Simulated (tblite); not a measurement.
Problem. What does the GFN2-xTB structure of InChI=1S/C3H3FNS/c4-3(1-5)2-6/h3H,2H2/t3-/m1/s1 look like in three dimensions? (Doublet state.)

Solution. 
```xyz
9
C3H3FNS angstrom
N      2.0886   -1.3014    0.8157
C      1.3418   -0.4892    0.5260
C      0.3769    0.5288    0.1386
F      0.9327    1.3544   -0.8151
C     -0.8910   -0.1112   -0.4382
S     -1.8117   -0.9991    0.8215
H      0.1408    1.1604    1.0079
H     -1.5315    0.6745   -0.8457
H     -0.6330   -0.8112   -1.2360
```

Orientation and origin are arbitrary. Atoms count from 1 in this order. The C–C distances run from 1.455 Å (C2–C3, drawn single) to 1.533 Å (C3–C5, drawn single), a spread of 0.078 Å.

Bonds between heavy atoms (Å): N1≡C2 1.141, C2–C3 1.455, C3–F4 1.378, C3–C5 1.533, C5–S6 1.795.

Computed geometry: GFN2-xTB, gas phase. This method treats the open shell by occupation alone, without spin polarisation.

Point group: C1 (no symmetry element, even within 0.4 Å). Its GFN2-xTB frequencies are all real (lowest 59 cm⁻¹). Torsions: C2–C3–C5–S6 68°. 3 starts were optimised and ended at 0.00, 0.76 and 1.86 kcal/mol (GFN2-xTB); the lowest of these is shown.

One conformer stands for the species.

Wall times with 9 atoms in the input: GFN2-xTB harmonic vibrations run, 0.19 s; GFN2-xTB geometry optimisation, 0.2 s. They ran on one thread of Arm Neoverse V1. This isn't a like-for-like benchmark. The hosts were shared with other jobs.
